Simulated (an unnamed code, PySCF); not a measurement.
Cohesive energy (eV/atom) of solids drawn from the class of tetrahedrally bonded semiconductors and semimetals, at two levels: PBE (unnamed code, PySCF; the runs differ in potentials, basis or settings), and r²SCAN+rVV10 (PAW; the unnamed code).

```json
[
 {"solid": "zinc-blende BP", "PBE": "5.29", "r²SCAN+rVV10": "5.42"},
 {"solid": "zinc-blende CdSe", "PBE": "2.24", "r²SCAN+rVV10": "2.74"},
 {"solid": "3C-SiC", "PBE": "6.41", "r²SCAN+rVV10": "6.59"},
 {"solid": "cubic BN", "PBE": "6.95", "r²SCAN+rVV10": "6.94"},
 {"solid": "zinc-blende ZnS", "PBE": "2.83", "r²SCAN+rVV10": "3.35"},
 {"solid": "zinc-blende GaN (metastable phase)", "PBE": "4.39", "r²SCAN+rVV10": "?"},
 {"solid": "zinc-blende CdS (metastable phase)", "PBE": "2.50", "r²SCAN+rVV10": "2.99"},
 {"solid": "zinc-blende ZnSe", "PBE": "2.49", "r²SCAN+rVV10": "3.02"}
]
```

Problem. Estimate the withheld r²SCAN+rVV10 value from the other rows.

Solution. One way: carry over the typical difference. The differences r²SCAN+rVV10 − PBE of the other rows, in order: -0.01, 0.13, 0.18, 0.49, 0.50, 0.52, 0.53; median 0.49. Zinc-blende GaN (metastable phase): 4.39 + (0.49) = 4.88 eV/atom; the run gives 4.62 eV/atom. The differences spread from -0.01 to 0.53, so such an estimate is rough.

Of 8 rows, r²SCAN+rVV10 is the larger in 7 and the smaller in 1.

The unnamed code's runs of these crystals have no spin polarisation.

Free atoms are spin-polarised, in the lowest state found; at levels without +SOC their spin–orbit coupling is left out. The solid named is at each level's own relaxed cell; a reference phase can be a single point on another level's cell. The unnamed code's density-functional and Hartree–Fock values are scalar-relativistic unless marked +SOC, with PAW data made under PBE.
